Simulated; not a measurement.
bcc Ta: surface energy of the (100) face by level of theory

No measured value is used here.

```
level (code)     value (J/m²)
---------------  ------------
LDA              [?]
PBE             2.48
PBEsol          2.76
r²SCAN          2.67
```

### Question
Complete the blanks.

### Answer

- LDA, value (J/m²): 2.87

Density-functional levels without +SOC have no spin–orbit coupling. Computed faces are unreconstructed. Each level is taken at its own relaxed cell. The program's density-functional and Hartree–Fock values are scalar-relativistic unless marked +SOC, with PAW data made under PBE.
